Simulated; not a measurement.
# CH₅S radical: a reaction over two bond lengths, part 2 of 2

How does the energy of the system CH₄ + HS, spin multiplicity 2 change over two coordinates at once? A grid of runs gives the map.

UKS B3LYP-D4/def2-SVP.

## Step 5: Point (2.480 Å, 1.720 Å)

input.yaml

```yaml
crystal:
  periodic: [false, false, false]
  atoms:
    - { symbol: H, position_ang: [-0.158419, -0.783515, -0.557298] }
    - { symbol: C, position_ang: [-0.507277, -0.20912, 1.02598] }
    - { symbol: S, position_ang: [0.554795, 0.770024, -2.35403] }
    - { symbol: H, position_ang: [0.201128, 0.619563, 1.122527] }
    - { symbol: H, position_ang: [-0.291777, -1.113515, 1.604493] }
    - { symbol: H, position_ang: [-1.561395, 0.06172, 0.908096] }
    - { symbol: H, position_ang: [1.763046, 0.654843, -1.749769] }
magnetization:
  spin_polarized: true
  initial_magnetization: 1
basis:
  gaussian: { orbitals: def2-SVP }
hamiltonian:
  xc: { name: B3LYP }
  dispersion: d4
output:
  forces: true
relax:
  f_tol: 0.02
  max_steps: 50
  escape_saddle: false
  constraints: [{ distance: [0, 2] }, { distance: [0, 1] }]
```

Command:

```console
$ dft run input.yaml --threads 1 --pin off --max-ram 2560MiB --backend cpu --events-out ev --progress --plain --runs-dir out
```

The program printed:

```text
Warning: RAYON_NUM_THREADS=1 ignored (pool sized by the plan → 1); use --threads N
The last accepted step is kept in <dir> (removed where the run ends without a failure and the disk answers)
Engine: dft, aarch64-unknown-linux-gnu
Functional definition: B3LYP
  parameter a0 = 0.2
  parameter ax = 0.72
  parameter ac = 0.81
  exchange = (1 - a0 - ax)*slater_x + ax*b88_x + a0*exact_x
  correlation = (1 - ac)*vwn_rpa_c + ac*lyp_c
612 factors; integrals over basis functions are off by at most 3.3e-4 eV
mean field evaluation 1: about -11941.1190 eV, gradient 3.1e1 eV
mean field evaluation 2: about -11931.1369 eV, gradient 4.5e1 eV
mean field evaluation 4: about -11946.7251 eV, gradient 2.5e0 eV
mean field evaluation 8: about -11946.8257 eV, gradient 4.7e-1 eV
mean field evaluation 16: about -11946.9334 eV, gradient 2.8e-1 eV
mean field evaluation 32: about -11946.9344 eV, gradient 1.3e-5 eV
mean field -11946.93435053 eV, -439.0417394589 hartree, gradient 3.7e-7 eV, S^2 0.762257; 2 other end points of the search recorded, 0 dependent functions left out
the calculation of the forces begins
reference -11946.93455967 eV, -439.0417471449 hartree; 14, 13 occupied and 43, 44 virtual orbitals, 612 factors
relax step   1: F+E_penalty+E_count = -11947.04738647 eV  Δ(F+E_penalty+E_count) = +0.000e0 eV  max|allowed force component| = 1.429e-1 eV/Å  Δτ_max = 0.0000 Å  (93 SCF iters, accepted)
  distance H 0 - S 2 held at 2.480001 Å   reaction = +4.6694e-1 eV/Å
  distance H 0 - C 1 held at 1.720000 Å   reaction = +3.9962e0 eV/Å
these checks for a lower state are left out or cut short: starts, cluster_reference, orbital_swaps, neighbouring_geometries, increment
612 factors; integrals over basis functions are off by at most 3.5e-4 eV
mean field -11946.92807268 eV, -439.0415087524 hartree, gradient 9.1e-6 eV, S^2 0.761212; 0 other end points of the search recorded, 0 dependent functions left out
the calculation of the forces begins
reference -11946.92828092 eV, -439.0415164050 hartree; 14, 13 occupied and 43, 44 virtual orbitals, 612 factors
relax step   2: F+E_penalty+E_count = -11947.04139319 eV  Δ(F+E_penalty+E_count) = +5.993e-3 eV  max|allowed force component| = 3.539e-1 eV/Å  Δτ_max = 0.0913 Å  (43 SCF iters, rejected (line search))
  distance H 0 - S 2 held at 2.480001 Å   reaction = +2.5625e-1 eV/Å
  distance H 0 - C 1 held at 1.720000 Å   reaction = +3.7120e0 eV/Å
these checks for a lower state are left out or cut short: starts, cluster_reference, orbital_swaps, neighbouring_geometries, increment
612 factors; integrals over basis functions are off by at most 3.4e-4 eV
mean field -11946.94068525 eV, -439.0419722558 hartree, gradient 1.2e-5 eV, S^2 0.761180; 0 other end points of the search recorded, 0 dependent functions left out
the calculation of the forces begins
reference -11946.94089363 eV, -439.0419799135 hartree; 14, 13 occupied and 43, 44 virtual orbitals, 612 factors
relax step   3: F+E_penalty+E_count = -11947.05430146 eV  Δ(F+E_penalty+E_count) = -6.915e-3 eV  max|allowed force component| = 1.373e-1 eV/Å  Δτ_max = 0.0432 Å  (40 SCF iters, accepted)
[... from here on, the SCF cycles and remarks between the steps are left out ...]
relax step   4: F+E_penalty+E_count = -11947.05593922 eV  Δ(F+E_penalty+E_count) = -1.638e-3 eV  max|allowed force component| = 6.033e-2 eV/Å  Δτ_max = 0.0300 Å  (42 SCF iters, accepted)
relax step   5: F+E_penalty+E_count = -11947.05639794 eV  Δ(F+E_penalty+E_count) = -4.587e-4 eV  max|allowed force component| = 2.522e-2 eV/Å  Δτ_max = 0.0155 Å  (35 SCF iters, accepted)
relax step   6: F+E_penalty+E_count = -11947.05654166 eV  Δ(F+E_penalty+E_count) = -1.437e-4 eV  max|allowed force component| = 1.103e-2 eV/Å  Δτ_max = 0.0076 Å  (36 SCF iters, accepted)
relax step   7: F+E_penalty+E_count = -11947.05670578 eV  Δ(F+E_penalty+E_count) = -1.641e-4 eV  max|allowed force component| = 1.860e-2 eV/Å  Δτ_max = 0.0234 Å  (39 SCF iters, accepted)
relax step   8: F+E_penalty+E_count = -11947.05682139 eV  Δ(F+E_penalty+E_count) = -1.156e-4 eV  max|allowed force component| = 6.099e-2 eV/Å  Δτ_max = 0.0297 Å  (38 SCF iters, accepted)
relax step   9: F+E_penalty+E_count = -11947.05695665 eV  Δ(F+E_penalty+E_count) = -1.353e-4 eV  max|allowed force component| = 5.575e-2 eV/Å  Δτ_max = 0.0125 Å  (36 SCF iters, accepted)
relax step  10: F+E_penalty+E_count = -11947.05452322 eV  Δ(F+E_penalty+E_count) = +2.433e-3 eV  max|allowed force component| = 2.820e-1 eV/Å  Δτ_max = 0.1157 Å  (42 SCF iters, rejected (line search))
relax step  11: F+E_penalty+E_count = -11947.05711412 eV  Δ(F+E_penalty+E_count) = -1.575e-4 eV  max|allowed force component| = 4.460e-2 eV/Å  Δτ_max = 0.0282 Å  (40 SCF iters, accepted)
relax step  12: F+E_penalty+E_count = -11947.05750879 eV  Δ(F+E_penalty+E_count) = -3.947e-4 eV  max|allowed force component| = 3.864e-2 eV/Å  Δτ_max = 0.0467 Å  (37 SCF iters, accepted)
relax step  13: F+E_penalty+E_count = -11947.05716815 eV  Δ(F+E_penalty+E_count) = +3.406e-4 eV  max|allowed force component| = 1.438e-1 eV/Å  Δτ_max = 0.0573 Å  (40 SCF iters, rejected (line search))
relax step  14: F+E_penalty+E_count = -11947.05779795 eV  Δ(F+E_penalty+E_count) = -2.892e-4 eV  max|allowed force component| = 2.875e-2 eV/Å  Δτ_max = 0.0233 Å  (39 SCF iters, accepted)
relax step  15: F+E_penalty+E_count = -11947.05796696 eV  Δ(F+E_penalty+E_count) = -1.690e-4 eV  max|allowed force component| = 6.448e-2 eV/Å  Δτ_max = 0.0365 Å  (36 SCF iters, accepted)
relax step  16: F+E_penalty+E_count = -11947.05814484 eV  Δ(F+E_penalty+E_count) = -1.779e-4 eV  max|allowed force component| = 5.721e-2 eV/Å  Δτ_max = 0.0162 Å  (36 SCF iters, accepted)
relax step  17: F+E_penalty+E_count = -11947.05848913 eV  Δ(F+E_penalty+E_count) = -3.443e-4 eV  max|allowed force component| = 7.230e-2 eV/Å  Δτ_max = 0.0617 Å  (38 SCF iters, accepted)
relax step  18: F+E_penalty+E_count = -11947.05871577 eV  Δ(F+E_penalty+E_count) = -2.266e-4 eV  max|allowed force component| = 6.503e-2 eV/Å  Δτ_max = 0.0282 Å  (41 SCF iters, accepted)
relax step  19: F+E_penalty+E_count = -11947.05887831 eV  Δ(F+E_penalty+E_count) = -1.625e-4 eV  max|allowed force component| = 3.641e-2 eV/Å  Δτ_max = 0.0179 Å  (39 SCF iters, accepted)
relax step  20: F+E_penalty+E_count = -11947.05906324 eV  Δ(F+E_penalty+E_count) = -1.849e-4 eV  max|allowed force component| = 3.225e-2 eV/Å  Δτ_max = 0.0389 Å  (40 SCF iters, accepted)
relax step  21: F+E_penalty+E_count = -11947.05915852 eV  Δ(F+E_penalty+E_count) = -9.528e-5 eV  max|allowed force component| = 1.629e-2 eV/Å  Δτ_max = 0.0207 Å  (40 SCF iters, accepted)
  distance H 0 - S 2 held at 2.480001 Å   reaction = +3.6961e-1 eV/Å
  distance H 0 - C 1 held at 1.720000 Å   reaction = +3.8870e0 eV/Å
these checks for a lower state are left out or cut short: starts, cluster_reference, orbital_swaps, neighbouring_geometries, increment
612 factors; integrals over basis functions are off by at most 3.5e-4 eV
mean field -11946.94389993 eV, -439.0420903931 hartree, gradient 9.2e-6 eV, S^2 0.761178; 0 other end points of the search recorded, 0 dependent functions left out
the calculation of the forces begins
reference -11946.94410786 eV, -439.0420980342 hartree; 14, 13 occupied and 43, 44 virtual orbitals, 612 factors
relax step  22: F+E_penalty+E_count = -11947.05920897 eV  Δ(F+E_penalty+E_count) = -5.045e-5 eV  max|allowed force component| = 1.081e-2 eV/Å  Δτ_max = 0.0221 Å  (39 SCF iters, accepted)
  distance H 0 - S 2 held at 2.480001 Å   reaction = +3.7407e-1 eV/Å
  distance H 0 - C 1 held at 1.720000 Å   reaction = +3.8903e0 eV/Å
612 factors; integrals over basis functions are off by at most 3.5e-4 eV
mean field evaluation 224: about -11946.9430 eV, gradient 2.8e-1 eV
mean field -11946.94389993 eV, -439.0420903931 hartree, gradient 9.2e-6 eV, S^2 0.761178; 3 other end points of the search recorded, 0 dependent functions left out
the calculation of the forces begins
reference -11946.94410786 eV, -439.0420980342 hartree; 14, 13 occupied and 43, 44 virtual orbitals, 612 factors
Total energy: -11947.05941689 eV, -439.0463355632 hartree
Atom 0 at    -0.431192    -0.654611    -0.676485 Å, force    -0.033932     1.274716     3.513130 eV/Å
Atom 1 at    -0.525169    -0.196216     0.978642 Å, force     0.203583    -1.041073    -3.740548 eV/Å
Atom 2 at     0.728264     0.905659    -2.216492 Å, force    -0.180964    -0.230995     0.228532 eV/Å
Atom 3 at    -0.058277     0.792004     0.985461 Å, force    -0.001866    -0.007199    -0.005221 eV/Å
Atom 4 at     0.038483    -0.988125     1.480380 Å, force    -0.005467     0.007431    -0.004004 eV/Å
Atom 5 at    -1.604589    -0.203796     1.155083 Å, force     0.010813     0.000415     0.005411 eV/Å
Atom 6 at     1.852580     0.345086    -1.706590 Å, force     0.007833    -0.003295     0.002699 eV/Å
Dipole moment:     0.087786    -0.102184     0.320985 e Å
```

It took 52 s on 1 thread of Arm Neoverse V1, shared host; peak memory 0.13 GiB.

Along the way: (the energy doesn't fall at every step)

```
step  energy from step 1 (eV)  largest force component (eV/Å)
   1                   0.0000                          0.1429
   2                   0.0060                          0.3539
   3                  -0.0069                          0.1373
   4                  -0.0086                          0.0603
   5                  -0.0090                          0.0252
   6                  -0.0092                          0.0110
   7                  -0.0093                          0.0186
   8                  -0.0094                          0.0610
   9                  -0.0096                          0.0558
  10                  -0.0071                          0.2820
  11                  -0.0097                          0.0446
  12                  -0.0101                          0.0386
  13                  -0.0098                          0.1438
  14                  -0.0104                          0.0287
  15                  -0.0106                          0.0645
  16                  -0.0108                          0.0572
  17                  -0.0111                          0.0723
  18                  -0.0113                          0.0650
  19                  -0.0115                          0.0364
  20                  -0.0117                          0.0323
  21                  -0.0118                          0.0163
  22                  -0.0118                          0.0108
```

Distances of close pairs at the start and the end, largest changes first:

```
 bond  before (Å)  after (Å)  change (Å)
C2–H4       1.094      1.093      -0.001
C2–H5       1.095      1.094      -0.001
C2–H6       1.095      1.094      -0.001
S3–H7       1.356      1.356      +0.000
```

That is 144 kJ/mol from the zero.

## Step 6: Energy over the grid

167 points were computed, and 2 have no value (skipped by design, atoms too close, or no result). Energies in kJ/mol, from a guessed transition structure relaxed with its forming and breaking bonds held:

```csv
"distance H1–C2 (bond that breaks) (Å) ↓, distance H1–S3 (bond that forms) (Å) →",1.224,1.305,1.416,1.542,1.680,1.827,1.981,2.142,2.308,2.480,2.657,2.838,3.024
2.763,38,15,17,45,91,144,201,254,297,328,348,–,–
2.577,39,15,16,43,88,141,196,247,288,317,337,347,355
2.396,39,15,15,41,85,136,188,236,274,302,319,330,337
2.219,41,16,14,39,80,128,177,221,255,279,294,304,310
2.047,45,18,14,36,74,118,161,198,226,246,258,265,270
1.881,52,23,15,32,64,101,137,166,187,200,208,213,215
1.720,63,30,16,26,50,77,103,123,137,144,149,152,154
1.566,80,40,17,17,29,46,60,72,80,84,86,88,89
1.419,104,55,20,5,4,9,14,19,22,24,25,26,27
1.281,138,77,27,−2,−17,−23,−26,−27,−27,−27,−27,−27,−27
1.155,189,114,48,4,−23,−39,−49,−54,−57,−58,−59,−59,−59
1.044,263,176,94,37,−1,−25,−39,−48,−53,−56,−57,−58,−58
0.963,349,252,160,93,47,18,0,−11,−17,−21,−23,−24,−25
```

On the same grid, dipole moment (D):

```
distance H1–C2 (bond that breaks) (Å) ↓, distance H1–S3 (bond that forms) (Å) →  1.224  1.305  1.416  1.542  1.680  1.827  1.981  2.142  2.308  2.480  2.657  2.838  3.024
                                                                          2.763   1.28   1.29   1.55   1.60   1.64   1.71   1.83   1.97   2.00   1.94   1.85      –      –
                                                                          2.577   1.39   1.41   1.61   1.68   1.76   1.88   2.04   2.20   2.25   2.19   2.10   1.49   1.40
                                                                          2.396   1.53   1.59   1.69   1.79   1.91   2.07   2.26   2.42   2.46   2.39   1.84   1.70   1.58
                                                                          2.219   1.57   1.64   1.76   1.90   2.06   2.25   2.44   2.57   2.60   2.18   2.02   1.86   1.72
                                                                          2.047   1.61   1.70   1.84   2.01   2.20   2.40   2.55   2.62   2.59   2.19   2.04   1.90   1.75
                                                                          1.881   1.65   1.75   1.92   2.09   2.28   2.43   2.50   2.47   2.37   1.99   1.84   1.69   1.56
                                                                          1.720   1.67   1.79   1.95   2.12   2.24   2.30   2.27   2.17   2.03   1.67   1.55   1.43   1.33
                                                                          1.566   1.66   1.78   1.92   2.04   2.09   2.05   1.93   1.79   1.64   1.37   1.30   1.22   1.16
                                                                          1.419   1.62   1.72   1.83   1.88   1.85   1.75   1.60   1.45   1.33   1.17   1.10   1.08   1.04
                                                                          1.281   1.59   1.66   1.71   1.71   1.63   1.49   1.35   1.22   1.13   1.03   1.00   0.99   0.98
                                                                          1.155   1.60   1.64   1.64   1.58   1.47   1.32   1.19   1.09   1.02   0.97   0.95   0.94   0.93
                                                                          1.044   1.69   1.68   1.62   1.52   1.38   1.23   1.10   1.02   0.97   0.94   0.93   0.92   0.87
                                                                          0.963   1.81   1.75   1.65   1.50   1.34   1.19   1.07   1.00   0.95   0.93   0.92   0.91   0.81
```

On the same grid, ⟨S²⟩ (ħ²):

| distance H1–C2 (bond that breaks) (Å) ↓, distance H1–S3 (bond that forms) (Å) → | 1.224 | 1.305 | 1.416 | 1.542 | 1.680 | 1.827 | 1.981 | 2.142 | 2.308 | 2.480 | 2.657 | 2.838 | 3.024 |
| --- | --- | --- | --- | --- | --- | --- | --- | --- | --- | --- | --- | --- | --- |
| 2.763 | 0.75 | 0.75 | 0.75 | 0.75 | 0.75 | 0.75 | 0.76 | 0.82 | 1.00 | 1.19 | 1.33 | – | – |
| 2.577 | 0.75 | 0.75 | 0.75 | 0.75 | 0.75 | 0.76 | 0.77 | 0.83 | 0.98 | 1.14 | 1.26 | 1.35 | 1.40 |
| 2.396 | 0.75 | 0.75 | 0.75 | 0.75 | 0.75 | 0.76 | 0.77 | 0.84 | 0.96 | 1.08 | 1.17 | 1.22 | 1.26 |
| 2.219 | 0.75 | 0.75 | 0.75 | 0.75 | 0.76 | 0.76 | 0.78 | 0.84 | 0.92 | 0.99 | 1.03 | 1.05 | 1.07 |
| 2.047 | 0.75 | 0.75 | 0.75 | 0.76 | 0.76 | 0.77 | 0.79 | 0.83 | 0.87 | 0.88 | 0.87 | 0.85 | 0.83 |
| 1.881 | 0.75 | 0.75 | 0.75 | 0.76 | 0.76 | 0.77 | 0.79 | 0.80 | 0.81 | 0.79 | 0.77 | 0.76 | 0.76 |
| 1.720 | 0.75 | 0.75 | 0.76 | 0.76 | 0.76 | 0.77 | 0.78 | 0.78 | 0.77 | 0.76 | 0.76 | 0.75 | 0.75 |
| 1.566 | 0.75 | 0.76 | 0.76 | 0.76 | 0.76 | 0.76 | 0.77 | 0.76 | 0.76 | 0.75 | 0.75 | 0.75 | 0.75 |
| 1.419 | 0.75 | 0.76 | 0.76 | 0.76 | 0.76 | 0.76 | 0.76 | 0.76 | 0.75 | 0.75 | 0.75 | 0.75 | 0.75 |
| 1.281 | 0.75 | 0.76 | 0.76 | 0.76 | 0.76 | 0.76 | 0.75 | 0.75 | 0.75 | 0.75 | 0.75 | 0.75 | 0.75 |
| 1.155 | 0.75 | 0.75 | 0.75 | 0.75 | 0.75 | 0.75 | 0.75 | 0.75 | 0.75 | 0.75 | 0.75 | 0.75 | 0.75 |
| 1.044 | 0.75 | 0.75 | 0.75 | 0.75 | 0.75 | 0.75 | 0.75 | 0.75 | 0.75 | 0.75 | 0.75 | 0.75 | 0.75 |
| 0.963 | 0.75 | 0.75 | 0.75 | 0.75 | 0.75 | 0.75 | 0.75 | 0.75 | 0.75 | 0.75 | 0.75 | 0.75 | 0.75 |

## Step 7: What came out

This closing draws on all 2 parts.

| quantity | value |
| --- | --- |
| lowest point | (2.838 Å, 1.155 Å), −59 kJ/mol |
| highest computed point (blank points may lie higher) | (3.024 Å, 2.577 Å), 414 kJ/mol above the lowest |
| dipole moment (D) | 0.81 at (3.024 Å, 0.963 Å) to 2.62 at (2.142 Å, 2.047 Å); 0.94 at the lowest point |
| ⟨S²⟩ (ħ²) | 0.75 at (2.480 Å, 0.963 Å) to 1.40 at (3.024 Å, 2.577 Å); 0.75 at the lowest point |
| time for the whole task | 51 min on 1 thread, shared host |

The lowest computed point is at (2.838 Å, 1.155 Å), −59 kJ/mol from a guessed transition structure relaxed with its forming and breaking bonds held. The highest computed point, (3.024 Å, 2.577 Å), lies 414 kJ/mol above the lowest.
